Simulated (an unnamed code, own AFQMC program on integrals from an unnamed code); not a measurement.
# CHSi (quartet): AFQMC on the coupled-cluster ladder at angle Si1–C2–H3 = 122.3°, cc-pVDZ, part 2 of 2

unnamed code, Gaussian basis, and an in-house AFQMC program on its integrals; all values are calculated; cc-pVDZ, frozen cores. The steps go on from the part before.

### Step 10. Phaseless AFQMC, CISD trial on UHF

It reads the integrals that the CCSD(T) run on this determinant wrote.

On the command line:

```
$ afqmc ham --method phaseless --trial cisd --walkers 60 --populations 1 --least-time 40 --time-step 0.005 --steps-per-block 50 --equilibration-blocks 28 --max-blocks 300 --target-error 0.00036 --factor-cut 1e-05 --start spin_pure --seed 6014 --release-times 0.24,0.51,0.99,1.62,2.4 --release-step 0.03 --release-every 4 --taylor-order 6
```

The program printed:

```text
orbitals 31  electrons 6 3  factors 228 of 362
reference energy -327.21936101 Eh
CCSD correlation -0.17807540 Eh in 15 cycles, weight of the determinant in the CISD state 0.8744
energy of the start -327.396704 Eh
 block  time / (1/Eh)  mean weight  energy / Eh
     1     0.250  0.9998  -327.395198
     2     0.500  1.0000  -327.396531
     3     0.750  1.0000  -327.399259
     4     1.000  1.0011  -327.400127
     5     1.250  1.0016  -327.400338
     6     1.500  1.0002  -327.401119
     7     1.750  0.9985  -327.400855
     8     2.000  0.9998  -327.401764
     9     2.250  1.0012  -327.401980
    10     2.500  0.9994  -327.403561
    13     3.250  0.9997  -327.401994
    19     4.750  0.9997  -327.402664
    25     6.250  0.9989  -327.405690
    31     7.750  1.0010  -327.403274
    37     9.250  0.9995  -327.405250
    43    10.750  0.9998  -327.399591
    49    12.250  0.9991  -327.401916
    55    13.750  0.9997  -327.399736
    61    15.250  1.0001  -327.409335
    67    16.750  0.9981  -327.406627
    73    18.250  0.9986  -327.404469
    79    19.750  0.9996  -327.404713
    85    21.250  0.9992  -327.404493
    91    22.750  1.0006  -327.407204
    97    24.250  0.9999  -327.403022
   103    25.750  1.0002  -327.404310
   109    27.250  0.9994  -327.404633
   115    28.750  1.0002  -327.402454
   121    30.250  1.0008  -327.402301
   127    31.750  0.9990  -327.406124
   133    33.250  1.0005  -327.400858
   139    34.750  0.9995  -327.404495
   145    36.250  0.9990  -327.399973
   151    37.750  1.0010  -327.402407
   157    39.250  0.9991  -327.398459
   163    40.750  0.9995  -327.399691
   169    42.250  1.0007  -327.403764
   175    43.750  1.0004  -327.402059
   181    45.250  1.0012  -327.407035
   187    46.750  0.9966  -327.400525
   193    48.250  1.0009  -327.410123
   199    49.750  1.0015  -327.406383
   205    51.250  0.9989  -327.399016
   211    52.750  1.0003  -327.404921
   217    54.250  0.9985  -327.404306
   223    55.750  1.0013  -327.402938
   229    57.250  1.0004  -327.399935
   235    58.750  1.0003  -327.398400
   241    60.250  0.9951  -327.398973
   247    61.750  0.9979  -327.399546
   253    63.250  0.9993  -327.401984
   259    64.750  1.0010  -327.402008
   265    66.250  1.0003  -327.406245
blocks merged  error / Eh  count
     1  0.000203  240
     2  0.000243  120
     4  0.000286  60
     8  0.000336  30
    16  0.000412  15
released: time / (1/Eh)  energy / Eh  error  mean overlap
  0.24  -327.403935  0.000514  0.9988
  0.51  -327.403570  0.000428  0.9996
  0.99  -327.404141  0.000374  0.9926
  1.62  -327.404428  0.000397  1.0135
  2.40  -327.403454  0.000524  1.0296
energy -327.402923 +/- 0.000336 Eh
```

Energy -8909.0874 ± 0.0091 eV. Caveats: constraint bias not in the error. The error still grows with block length (0.0078 to 0.0112 eV), so the bar may be too small.

### Step 11. Phaseless AFQMC, single-determinant trial on UHF

It reads the integrals that the CCSD(T) run on this determinant wrote.

On the command line:

```
$ afqmc ham --method phaseless --trial hf --walkers 120 --populations 1 --least-time 40 --time-step 0.005 --steps-per-block 20 --equilibration-blocks 112 --max-blocks 600 --target-error 0.00108 --factor-cut 1e-05 --start spin_pure --seed 6028 --taylor-order 6
```

The program printed:

```text
orbitals 31  electrons 6 3  factors 228 of 362
reference energy -327.21936101 Eh
CCSD correlation -0.17807540 Eh in 15 cycles, weight of the determinant in the CISD state 0.8744
energy of the start -327.219836 Eh
 block  time / (1/Eh)  mean weight  energy / Eh
     1     0.100  1.0009  -327.253076
     2     0.200  1.0010  -327.275337
     3     0.300  1.0015  -327.297652
     4     0.400  1.0006  -327.305567
     5     0.500  0.9996  -327.318094
     6     0.600  0.9998  -327.328902
     7     0.700  1.0000  -327.344728
     8     0.800  1.0007  -327.349286
     9     0.900  0.9988  -327.354527
    10     1.000  1.0002  -327.358313
    18     1.800  1.0011  -327.390812
    35     3.500  1.0012  -327.374694
    52     5.200  0.9993  -327.402260
    69     6.900  0.9998  -327.405344
    86     8.600  0.9996  -327.419949
   103    10.300  1.0007  -327.409037
   120    12.000  1.0001  -327.372506
   137    13.700  1.0015  -327.419802
   154    15.400  1.0007  -327.400979
   171    17.100  0.9999  -327.420843
   188    18.800  1.0002  -327.397672
   205    20.500  0.9989  -327.382022
   222    22.200  1.0010  -327.395465
   239    23.900  1.0006  -327.395696
   256    25.600  1.0006  -327.390913
   273    27.300  0.9979  -327.387436
   290    29.000  1.0012  -327.397727
   307    30.700  0.9998  -327.394615
   324    32.400  0.9990  -327.413273
   341    34.100  1.0005  -327.423738
   358    35.800  1.0006  -327.431795
   375    37.500  1.0001  -327.408221
   392    39.200  1.0005  -327.405331
   409    40.900  0.9967  -327.414280
   426    42.600  1.0007  -327.422940
   443    44.300  1.0002  -327.413948
   460    46.000  1.0012  -327.400706
   477    47.700  0.9983  -327.405308
   494    49.400  0.9991  -327.407761
   511    51.100  1.0000  -327.404488
   528    52.800  1.0004  -327.426382
   545    54.500  1.0004  -327.389212
   562    56.200  1.0010  -327.390867
   579    57.900  1.0018  -327.408358
   596    59.600  1.0010  -327.408676
   613    61.300  0.9979  -327.459380
   630    63.000  1.0010  -327.383336
   647    64.700  0.9992  -327.410097
   664    66.400  0.9982  -327.397145
   681    68.100  0.9984  -327.382568
   698    69.800  1.0023  -327.397259
blocks merged  error / Eh  count
     1  0.000618  600
     2  0.000838  300
     4  0.001117  150
     8  0.001480  75
    16  0.001782  37
    32  0.002154  18
    64  0.002429  9
energy -327.403009 +/- 0.002154 Eh
```

Hardware: 1 thread of Arm Neoverse V2, shared host.

Energy -8909.0897 ± 0.0586 eV. Caveats: constraint bias not in the error; error above the target.

### Step 12. Free-projection AFQMC, CISD trial on UHF

It reads the integrals that the CCSD(T) run on this determinant wrote.

On the command line:

```
$ afqmc ham --method free --trial cisd --walkers 60 --time-step 0.03 --max-blocks 80 --target-error 0.00036 --factor-cut 1e-05 --seed 1053 --times 0,0.3,0.6,1.2,1.8,2.4,3.6,4.8,6 --taylor-order 8
```

The program printed:

```text
orbitals 31  electrons 6 3  factors 228 of 362
reference energy -327.21936101 Eh
CCSD correlation -0.17807540 Eh in 15 cycles, weight of the determinant in the CISD state 0.8744
repeat  energy at the last time / Eh  error
    10  -327.401828  0.000991
    20  -327.404036  0.001379
    30  -327.403683  0.000965
    40  -327.404321  0.000822
    50  -327.404125  0.000689
    60  -327.404086  0.000632
    70  -327.404411  0.000590
    80  -327.404199  0.000551
time / (1/Eh)  energy / Eh  error  mean overlap
  0.00  -327.397585  0.000112  1.1446
  0.30  -327.400862  0.000146  1.1473
  0.60  -327.402537  0.000169  1.1431
  1.20  -327.403516  0.000202  1.1469
  1.80  -327.403823  0.000238  1.1554
  2.40  -327.403940  0.000341  1.1669
  3.60  -327.404630  0.000357  1.1066
  4.80  -327.404724  0.000443  1.1115
  6.00  -327.404199  0.000551  1.1294
energy -327.404199 +/- 0.000551 Eh
```

Hardware: 1 thread of Arm Neoverse V2, shared host.

Energy -8909.1221 ± 0.0150 eV. Caveats: remainder of the start not in the error; error above the target.

### Step 13. Free-projection AFQMC, CID trial on UHF (settings varied)

It reads the integrals that the CCSD(T) run on this determinant wrote.

On the command line:

```
$ afqmc ham --method free --trial cid --walkers 200 --time-step 0.05 --max-blocks 18 --target-error 0.00072 --factor-cut 1e-05 --seed 7469 --times 0.0,0.4,0.8,1.6,2.4 --taylor-order 8
```

The program printed:

```text
orbitals 31  electrons 6 3  factors 228 of 362
reference energy -327.21936101 Eh
CCSD correlation -0.17807540 Eh in 15 cycles, weight of the determinant in the CISD state 0.8744
repeat  energy at the last time / Eh  error
    10  -327.403208  0.000452
time / (1/Eh)  energy / Eh  error  mean overlap
  0.00  -327.397532  0.000072  1.1213
  0.40  -327.401451  0.000130  1.1223
  0.80  -327.402875  0.000127  1.1062
  1.60  -327.403531  0.000227  1.1166
  2.40  -327.403501  0.000299  1.1234
energy -327.403501 +/- 0.000299 Eh
```

Energy -8909.1031 ± 0.0081 eV. Caveats: remainder of the start not in the error.

### Step 14. AFQMC on the ladder

On the UHF determinant, counted from CCSDT(Q) (a yardstick, not exact):

```
                                                             level  energy (eV)  from CCSDT(Q) (meV)  statistical error (meV)
                                                                HF   -8904.0924              +5037.4                                  
                                                               MP2   -8907.9544              +1175.4                                  
                                                              CCSD   -8908.9381               +191.7                                  
                                                           CCSD(T)   -8909.0809                +48.9                                  
                                                          CCSDT(Q)   -8909.1298                  0.0                                  
               Phaseless AFQMC, CISD trial, step 0.005, 60 walkers   -8909.0874                +42.4                      9.1
Phaseless AFQMC, single-determinant trial, step 0.005, 120 walkers   -8909.0897                +40.1                     58.6
          Free-projection AFQMC, CISD trial, step 0.03, 60 walkers   -8909.1221                 +7.7                     15.0
```

The functionals' totals stand on their own zeros and serve differences with other points: PBE -8919.135 eV; r2SCAN -8923.275 eV; PBE0 -8920.033 eV; B3LYP -8925.179 eV; wB97M-V -8923.580 eV; B2PLYP -8920.051 eV.

### Step 15. What came out

The summary covers parts 1 to 2.

| quantity | value |
| --- | --- |
| CCSD(T) on UHF from CCSDT(Q) | +48.9 meV |
| Phaseless AFQMC, CISD trial on UHF from CCSDT(Q) | +42.4 ± 9.1 meV |
| Phaseless AFQMC, single-determinant trial on UHF from CCSDT(Q) | +40.1 ± 58.6 meV |
| Free-projection AFQMC, CISD trial on UHF from CCSDT(Q) | +7.7 ± 15.0 meV |

In words: On UHF the phaseless walk with the CISD trial lies +42.4 meV from CCSDT(Q), 5 times its error bar. Free projection has no constraint; at the last time it gives +7.7 ± 15.0 meV, and from a start that isn't spin pure other spins can mix in. Error bars are statistical and leave out the constraint, the time step and what remains of the start.
